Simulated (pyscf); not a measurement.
Optimised with ωB97X-D3(BJ)/def2-SVP in PySCF.

Estimate by transition-state theory the rate constant of H₂N–SiH₂–OH (SMILES N[SiH2]O) + Cl–AlH–Cl (SMILES [Cl][AlH][Cl]) → HO–SiH₂–NH–Al(Cl)–Cl (SMILES O[SiH2][NH][Al]([Cl])[Cl]) + H₂ (SMILES [H][H]) (singlet surface; H–N, Al–H broken, Al–N, H–H formed) at 298 K, with ωB97M-D3(BJ)/def2-TZVP energies (ideal gas, 1 atm, RRHO with modes under 100 cm⁻¹ raised to 100, one conformer, R ln 2 for chiral ones without a mode under 150 cm⁻¹; no tunnelling).

The electronic barrier is 1.2 kcal/mol and the thermal terms add +12.2, so ΔG‡ = 13.5 kcal/mol. With k_BT/h = 6.21e+12 s⁻¹ and RT = 0.592 kcal/mol, and a volume of 4.06e-20 cm³ per molecule at 1 atm, k = 3.4e-17 cm³ molecule⁻¹ s⁻¹. Wigner's tunnelling factor for 1337i cm⁻¹ would be 2.74, likely too low at so high a frequency. A shift of 1 kcal/mol in the barrier changes k by a factor 5.4. On the reactant side the descent ends in an adduct with a Al–N contact, 38.1 kcal/mol under the separated species and 35.8 kcal/mol under the saddle at ωB97X-D3(BJ)/def2-TZVP. On the product side the descent ends in H₂ beside HO–SiH₂–NH–Al(Cl)–Cl, not fully relaxed and so still 5.4 kcal/mol over the separated products and 25.2 kcal/mol under the saddle at ωB97X-D3(BJ)/def2-TZVP. What is counted as formed (Al–N) is already present as a longer contact in the reactant adduct; forming that adduct is a step of its own. The k above is for separated reactants that cross the saddle without settling in the adduct; once collisions have settled it there, it must climb the whole way from the adduct to the saddle, which is far slower. At the saddle there is also a short Al–H contact that neither side keeps. At ωB97X-D3(BJ)/def2-TZVP the barrier from the zero used here is -2.2 kcal/mol. HO–SiH₂–NH–Al(Cl)–Cl is closed into a four-membered ring by a dative Al–O contact; Al and Si come close across the ring without a dative bond between them. This is the saddle that the search found; another between the same sides may lie lower.
